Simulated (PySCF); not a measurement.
**Basis-set dependence of population analyses: 2-methylaziridine**

Species: 2-methylaziridine, C₃H₇N.
Structure used (PBE0-D3(BJ)/def2-SVP), in Å, numbered top down from 1:
```
atom  x, y, z in Å
C1     1.281    0.194   -0.183
C2    -0.073   -0.423   -0.400
C3    -1.302    0.294    0.003
N4    -0.863   -0.891    0.727
H5     1.270    0.877    0.682
H6     1.602    0.772   -1.064
H7     2.043   -0.579    0.005
H8    -0.135   -1.084   -1.274
H9    -2.228    0.183   -0.571
H10   -1.179    1.280    0.470
H11   -0.415   -0.623    1.604
```

PBE0 throughout (PySCF), one geometry, spherical d and f functions. Geometry: PBE0-D3(BJ)/def2-SVP; no solvent, vibrations or thermal averaging. Atoms taken as equivalent share a column and are averaged. The first 7 of 9 kinds of atom are listed.

Mulliken charges (e):

```json
{"basis": "STO-3G", "functions": "27", "C1": "-0.237", "C2": "-0.028", "C3": "-0.119", "N4": "-0.320", "H5/H6/H7": "+0.085", "H8": "+0.093", "H9": "+0.094"}
{"basis": "6-31G", "functions": "50", "C1": "-0.498", "C2": "-0.084", "C3": "-0.248", "N4": "-0.522", "H5/H6/H7": "+0.171", "H8": "+0.189", "H9": "+0.187"}
{"basis": "pcSseg-0", "functions": "50", "C1": "-0.632", "C2": "-0.171", "C3": "-0.237", "N4": "-0.718", "H5/H6/H7": "+0.235", "H8": "+0.253", "H9": "+0.249"}
{"basis": "6-31G*", "functions": "70", "C1": "-0.548", "C2": "-0.037", "C3": "-0.271", "N4": "-0.536", "H5/H6/H7": "+0.178", "H8": "+0.180", "H9": "+0.185"}
{"basis": "def2-SVP", "functions": "91", "C1": "-0.005", "C2": "-0.156", "C3": "0.000", "N4": "-0.250", "H5/H6/H7": "+0.043", "H8": "+0.055", "H9": "+0.059"}
{"basis": "cc-pVDZ", "functions": "91", "C1": "-0.032", "C2": "-0.131", "C3": "+0.005", "N4": "-0.199", "H5/H6/H7": "+0.045", "H8": "+0.033", "H9": "+0.052"}
{"basis": "pcSseg-1", "functions": "103", "C1": "-0.222", "C2": "-0.212", "C3": "-0.099", "N4": "-0.375", "H5/H6/H7": "+0.116", "H8": "+0.131", "H9": "+0.135"}
{"basis": "6-311+G(2d,p)", "functions": "150", "C1": "-0.599", "C2": "+0.193", "C3": "-0.266", "N4": "-0.306", "H5/H6/H7": "+0.145", "H8": "+0.100", "H9": "+0.119"}
{"basis": "aug-cc-pVDZ", "functions": "155", "C1": "+0.326", "C2": "+0.674", "C3": "+1.133", "N4": "-0.453", "H5/H6/H7": "-0.105", "H8": "-0.488", "H9": "-0.435"}
{"basis": "def2-TZVP", "functions": "166", "C1": "-0.363", "C2": "-0.014", "C3": "-0.184", "N4": "-0.343", "H5/H6/H7": "+0.121", "H8": "+0.110", "H9": "+0.113"}
{"basis": "IGLO-III", "functions": "210", "C1": "-0.388", "C2": "+0.104", "C3": "-0.152", "N4": "-0.407", "H5/H6/H7": "+0.112", "H8": "+0.103", "H9": "+0.106"}
{"basis": "cc-pVTZ", "functions": "218", "C1": "-0.276", "C2": "-0.025", "C3": "-0.159", "N4": "-0.232", "H5/H6/H7": "+0.095", "H8": "+0.096", "H9": "+0.096"}
```

IAO charges (e):

```json
{"basis": "STO-3G", "functions": "27", "C1": "-0.405", "C2": "-0.085", "C3": "-0.213", "N4": "-0.314", "H5/H6/H7": "+0.139", "H8": "+0.140", "H9": "+0.142"}
{"basis": "6-31G", "functions": "50", "C1": "-0.444", "C2": "-0.046", "C3": "-0.221", "N4": "-0.421", "H5/H6/H7": "+0.148", "H8": "+0.153", "H9": "+0.158"}
{"basis": "pcSseg-0", "functions": "50", "C1": "-0.438", "C2": "-0.055", "C3": "-0.208", "N4": "-0.418", "H5/H6/H7": "+0.147", "H8": "+0.154", "H9": "+0.155"}
{"basis": "6-31G*", "functions": "70", "C1": "-0.423", "C2": "-0.028", "C3": "-0.196", "N4": "-0.427", "H5/H6/H7": "+0.140", "H8": "+0.141", "H9": "+0.147"}
{"basis": "def2-SVP", "functions": "91", "C1": "-0.413", "C2": "-0.024", "C3": "-0.189", "N4": "-0.422", "H5/H6/H7": "+0.137", "H8": "+0.137", "H9": "+0.142"}
{"basis": "cc-pVDZ", "functions": "91", "C1": "-0.422", "C2": "-0.027", "C3": "-0.198", "N4": "-0.424", "H5/H6/H7": "+0.140", "H8": "+0.140", "H9": "+0.146"}
{"basis": "pcSseg-1", "functions": "103", "C1": "-0.422", "C2": "-0.028", "C3": "-0.196", "N4": "-0.431", "H5/H6/H7": "+0.140", "H8": "+0.142", "H9": "+0.147"}
{"basis": "6-311+G(2d,p)", "functions": "150", "C1": "-0.434", "C2": "-0.028", "C3": "-0.203", "N4": "-0.451", "H5/H6/H7": "+0.145", "H8": "+0.146", "H9": "+0.152"}
{"basis": "aug-cc-pVDZ", "functions": "155", "C1": "-0.432", "C2": "-0.027", "C3": "-0.203", "N4": "-0.450", "H5/H6/H7": "+0.144", "H8": "+0.146", "H9": "+0.152"}
{"basis": "def2-TZVP", "functions": "166", "C1": "-0.434", "C2": "-0.027", "C3": "-0.203", "N4": "-0.447", "H5/H6/H7": "+0.144", "H8": "+0.145", "H9": "+0.151"}
{"basis": "IGLO-III", "functions": "210", "C1": "-0.435", "C2": "-0.028", "C3": "-0.204", "N4": "-0.451", "H5/H6/H7": "+0.145", "H8": "+0.146", "H9": "+0.152"}
{"basis": "cc-pVTZ", "functions": "218", "C1": "-0.435", "C2": "-0.028", "C3": "-0.204", "N4": "-0.444", "H5/H6/H7": "+0.145", "H8": "+0.145", "H9": "+0.151"}
```

Hirshfeld charges (e):

| basis | functions | C1 | C2 | C3 | N4 | H5/H6/H7 | H8 | H9 |
| --- | --- | --- | --- | --- | --- | --- | --- | --- |
| STO-3G | 27 | -0.039 | +0.025 | -0.008 | -0.200 | +0.019 | +0.023 | +0.027 |
| 6-31G | 50 | -0.099 | +0.005 | -0.049 | -0.216 | +0.039 | +0.045 | +0.047 |
| pcSseg-0 | 50 | -0.103 | +0.009 | -0.048 | -0.204 | +0.040 | +0.039 | +0.044 |
| 6-31G* | 70 | -0.099 | +0.002 | -0.049 | -0.208 | +0.039 | +0.043 | +0.045 |
| def2-SVP | 91 | -0.113 | +0.002 | -0.054 | -0.197 | +0.042 | +0.041 | +0.044 |
| cc-pVDZ | 91 | -0.110 | -0.001 | -0.054 | -0.190 | +0.041 | +0.042 | +0.043 |
| pcSseg-1 | 103 | -0.114 | -0.002 | -0.054 | -0.204 | +0.043 | +0.045 | +0.047 |
| 6-311+G(2d,p) | 150 | -0.113 | -0.012 | -0.058 | -0.205 | +0.045 | +0.049 | +0.050 |
| aug-cc-pVDZ | 155 | -0.121 | -0.012 | -0.062 | -0.202 | +0.046 | +0.050 | +0.051 |
| def2-TZVP | 166 | -0.117 | -0.009 | -0.059 | -0.202 | +0.045 | +0.048 | +0.049 |
| IGLO-III | 210 | -0.121 | -0.011 | -0.061 | -0.203 | +0.046 | +0.050 | +0.050 |
| cc-pVTZ | 218 | -0.118 | -0.007 | -0.059 | -0.199 | +0.045 | +0.047 | +0.048 |

Some averages cover members that differ in this geometry, most widely: H5/H6/H7, Mulliken in aug-cc-pVDZ -0.218 to -0.032; H5/H6/H7, Mulliken in IGLO-III +0.086 to +0.128; H5/H6/H7, Mulliken in def2-SVP +0.022 to +0.054; H5/H6/H7, Mulliken in pcSseg-0 +0.215 to +0.247 e.

Which scheme is steadiest as the basis changes?

Largest range over the bases for any column: Hirshfeld 0.08 e, IAO 0.14 e, Mulliken 1.40 e. Hirshfeld charges move least and Mulliken charges most, counted in e. Without the minimal STO-3G basis the ranges are Hirshfeld 0.03, IAO 0.03, Mulliken 1.40 e.

How much do the charges still move between the two largest bases, IGLO-III and cc-pVTZ?

At most, over all atoms: Mulliken 0.175 e, IAO 0.007 e, Hirshfeld 0.004 e.

What do the same runs give for the total energy, the frontier levels and the dipole moment?

```tsv
basis	energy (Eh)	HOMO (eV)	LUMO (eV)	μ (D)
STO-3G	-170.9082	-4.48	7.31	1.83
6-31G	-172.9658	-6.51	2.53	2.18
pcSseg-0	-172.6047	-6.64	2.04	2.34
6-31G*	-173.0277	-6.73	2.66	1.84
def2-SVP	-172.9077	-6.82	1.85	1.79
cc-pVDZ	-173.0417	-6.78	1.95	1.64
pcSseg-1	-173.0105	-6.94	1.51	1.87
6-311+G(2d,p)	-173.0833	-7.05	0.43	1.82
aug-cc-pVDZ	-173.0552	-7.02	0.00	1.76
def2-TZVP	-173.0967	-7.01	1.27	1.75
IGLO-III	-173.1019	-7.04	0.83	1.77
cc-pVTZ	-173.0936	-6.97	1.31	1.69
```

The dipole is fixed by the density alone, so its range of 0.70 D shows that the density itself changes with the basis, not only its division among atoms.

Cost: 12 timed runs behind this (inputs of 11 atoms) took 1.7 to 26 s of wall time each (median 6.9 s), on one thread (processor not recorded). For example: PBE0/STO-3G NMR shielding, 1.7 s; PBE0/6-31G* NMR shielding, 4 s; PBE0/def2-SVP NMR shielding, 4.8 s; PBE0/6-311+G(2d,p) NMR shielding, 9.5 s; PBE0/aug-cc-pVDZ NMR shielding, 17 s; PBE0/cc-pVTZ NMR shielding, 26 s. Each time covers all that its run computed.
